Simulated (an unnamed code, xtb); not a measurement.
## Relative energy of two structures of COSi+

Structure a is a doublet given by its coordinates and structure b is a doublet given by its coordinates. Both are isolated ions in the gas phase, relaxed with PBE0-D4/def2-TZVP.

a (Å):

```yaml
atoms:
  - { symbol: C, position_ang: [0.0000, 0.0000, -1.4687] }
  - { symbol: O, position_ang: [0.0000, 0.0000, -0.3256] }
  - { symbol: Si, position_ang: [0.0000, 0.0000, 1.7943] }
```

Close contacts (Å): C1–O2 1.14, O2–Si3 2.12.

b (Å):

```xyz
3

C    -3.0560    0.2360   -1.6059
O    -3.4353   -0.8909   -1.7617
Si   -1.5428   -1.0821   -2.0066
```

Close contacts (Å): C1–O2 1.20, C1–Si3 2.05, O2–Si3 1.92.

Energies in hartree; the thermal terms are from PBE0-D4/def2-TZVP harmonic frequencies (ideal gas, rigid rotor, one conformer each, 298.15 K, 1 atm) and include the zero-point energy:

```
                                a           b
E, CCSD(T)/def2-TZVPP  −401.804357  −401.787181
    zero-point energy     0.005710     0.005534
         H(298 K) − E     0.010952     0.009994
         G(298 K) − E    −0.019363    −0.020109
```

Question: Work out ΔE, ΔE₀, ΔH and ΔG for a → b in kcal/mol (1 Eh = 627.51 kcal/mol) and the equilibrium ratio [b]/[a].

Answer: 1. ΔE = −401.787181 − (−401.804357) = +0.017176 Eh = +10.78 kcal/mol.
2. ΔE₀ = ΔE + ΔZPE = +0.017176 + (−0.000176) Eh = +10.67 kcal/mol.
3. ΔH = ΔE + (−0.000958) Eh = +10.18 kcal/mol.
4. ΔG = ΔE + (−0.000746) Eh = +10.31 kcal/mol, so ΔS = (ΔH − ΔG)/T = −1.9 J/(mol K).
5. kT = 0.9442 mEh, so K = [b]/[a] = exp(−ΔG/kT) = exp(−17.40) ≈ 2.8 × 10^−8.

Structure a is favoured at this temperature. An error of 1 kcal/mol in ΔG would change K by a factor of 5.4. Mirror images and further conformers aren't counted.

Other levels gave ΔE = +4.5 (PBE0-D4/def2-TZVP); +24.0 (HF/def2-TZVPP); +11.3 (MP2/def2-TZVPP) kcal/mol. Open shells are spin-unrestricted. The correlated steps freeze 7 core orbitals. Programs: unnamed code.

The unnamed code was a development build.
